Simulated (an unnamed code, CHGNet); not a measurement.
**LiTaO3 (R3c, No. 161): properties by level of theory**

```
level (code)           equilibrium lattice constant a (Å)  lattice parameter c (Å)
---------------------  ----------------------------------  -----------------------
CHGNet 0.3.0 (CHGNet)                               5.210                   13.958
PBE (unnamed code)                                        5.191                   13.914
PBEsol (unnamed code)                                     5.139                   13.765
```

The unnamed code's density-functional and Hartree–Fock values are scalar-relativistic unless marked +SOC, with PAW data made under PBE.

The computed numbers hold no vibrational or temperature effects.

The unnamed code is a program for electronic structure.
